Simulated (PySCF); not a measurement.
Predicted microwave data (PySCF 2.14.0, PBE0-D3(BJ)/def2-SVP geometry optimisation, gas phase) for one isomer of C5H7Cl:

| Item | Value |
| --- | --- |
| Rotational constants | A = 5740, B = 1977, C = 1759 MHz |
| Dipole components | \|μa\| = 2.83 D, \|μb\| = 0.14 D, \|μc\| = 0.84 D |
| Inertial defect | -56.34 u·Å² |
| κ | -0.89 |

**Question.** Which candidate fits, each taken in the one conformer that was computed?
A. `ClC=C1CCC1`
B. `[CH2:1]=[CH:2][C:3](=[CH2:4])[CH2:5][Cl:6]` with C1–C2–C3–C4 -179°, C2–C3–C5–Cl6 -71°
C. `[CH3:1]/[CH:2]=[CH:3]/[CH:4]=[CH:5]/[Cl:6]` with C2–C3–C4–C5 180°
D. `[CH2:1]=[C:2]([Cl:3])/[CH:4]=[CH:5]\[CH3:6]` with C1–C2–C4–C5 -179°
E. `C[C@@]12C[C@@H]1[C@@H]2Cl`
F. `[Cl:1][C:2]1=[CH:3][CH2:4][CH2:5][CH2:6]1` with C2–C3–C4–C5 -13°, C3–C4–C5–C6 21°, C4–C5–C6–C2 -21°, Cl1–C2–C6–C5 -169°

**Answer.** E. It is C[C@@]12C[C@@H]1[C@@H]2Cl, an asymmetric top, point group C1. The candidates at the same level (rigid rotor, commonest isotopes):

```json
{"SMILES": "C=C(Cl)/C=C\\C", "A (MHz)": "4228", "B (MHz)": "2312", "C (MHz)": "1509", "μa (D)": "0.54", "μb (D)": "1.00", "μc (D)": "0.00", "Δ (u·Å²)": "-3.13", "point group": "Cs", "rotor": "asymmetric top"}
{"SMILES": "C=CC(=C)CCl", "A (MHz)": "3707", "B (MHz)": "2270", "C (MHz)": "1548", "μa (D)": "1.38", "μb (D)": "0.66", "μc (D)": "0.90", "Δ (u·Å²)": "-32.52", "point group": "C1", "rotor": "asymmetric top"}
{"SMILES": "C[C@@]12C[C@@H]1[C@@H]2Cl", "A (MHz)": "5740", "B (MHz)": "1977", "C (MHz)": "1759", "μa (D)": "2.83", "μb (D)": "0.14", "μc (D)": "0.84", "Δ (u·Å²)": "-56.34", "point group": "C1", "rotor": "asymmetric top"}
{"SMILES": "ClC1=CCCC1", "A (MHz)": "7214", "B (MHz)": "1896", "C (MHz)": "1553", "μa (D)": "1.66", "μb (D)": "0.11", "μc (D)": "0.11", "Δ (u·Å²)": "-11.22", "point group": "C1", "rotor": "asymmetric top"}
{"SMILES": "C/C=C/C=C/Cl", "A (MHz)": "25343", "B (MHz)": "834.3", "C (MHz)": "811.8", "μa (D)": "1.95", "μb (D)": "0.31", "μc (D)": "0.00", "Δ (u·Å²)": "-3.14", "point group": "Cs", "rotor": "near-prolate asymmetric top"}
{"SMILES": "ClC=C1CCC1", "A (MHz)": "8674", "B (MHz)": "1520", "C (MHz)": "1326", "μa (D)": "1.78", "μb (D)": "0.49", "μc (D)": "0.00", "Δ (u·Å²)": "-9.58", "point group": "Cs", "rotor": "near-prolate asymmetric top"}
```

`C=C(Cl)/C=C\C` has A 26 % too low; `C=CC(=C)CCl` has A 35 % too low; `C/C=C/C=C/Cl` has A 342 % too high; `ClC=C1CCC1` has A 51 % too high; `ClC1=CCCC1` has A 26 % too high. No structure here is proved a minimum.

Cost: 6 timed runs behind this (PBE0-D3(BJ)/def2-SVP geometry optimisation; inputs of 13 atoms) needed 20 to 51 s of wall time each (median 28 s), on one thread of Arm Neoverse V1 or Intel Xeon Platinum 8488C (where recorded). Some hosts were shared, so the times are rough.
